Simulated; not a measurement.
Reaction (substitution at a C–F bond): `OC(F)(F)F` + NH₃ → `NC(O)(F)F` + H–F

Calculated with an electronic-structure code (gas phase, PBE0-D4/def2-TZVP geometries, no zero-point term in ΔE). CCSD(T)/CBS adds triple-zeta CCSD(T) − MP2 to the extrapolated MP2 energy (def2 sets, frozen cores). This one scheme is used for every species. DFT in def2-TZVPP. Each species was taken in one conformer, which may not be the lowest.

```
             level  ΔE (kcal/mol)
            PBE-D4           -0.7
RPA@PBE/def2-TZVPP           -1.0
```

**Question.** What does CCSD(T)/CBS give? (Best estimate.)

**Answer.** The program gave: -2.3 kcal/mol. The listed levels differ from it by 1.6, 1.3 kcal/mol.

Largest T1 diagnostic among the species: 0.011.

Leaving LDA and LC-ωPBE aside and taking each functional with its dispersion term where it has one, the values, not all of them listed here, spread over 3.1 kcal/mol, from revPBE-D4 to B97M-V. LDA lies −1.0 kcal/mol from PBE without D4. The D4 term adds −1.0 kcal/mol with B3LYP and −0.5 kcal/mol with PBE0; it sums over pairs of atoms, weighted by their polarisabilities, and B3LYP, whose exchange is more repulsive, gets the larger term.

B3LYP here is the variant with VWN-RPA as its local correlation; programs differ in this.

CCSD(T)/CBS has its own doubt, a few kJ/mol and more with outer-core shells, so smaller differences from it don't rank the levels.

Wall times of runs on species here (2 to 8 atoms): revPBE-D4/def2-TZVPP single point (4 runs), 0.15 to 2.2 s each; PBE-D4/def2-TZVPP single point (4 runs), 0.2 to 2.7 s each; PBE0-D4/def2-TZVP relaxation (4 runs), 0.76 to 25 s each; PBE0-D4/def2-TZVP vibrational analysis (4 runs), 1.2 s to 1.8 min each. They ran on 2 threads of AMD EPYC 7R13 or Arm Neoverse V1 (where recorded). Some hosts were shared, and the program was a development build.
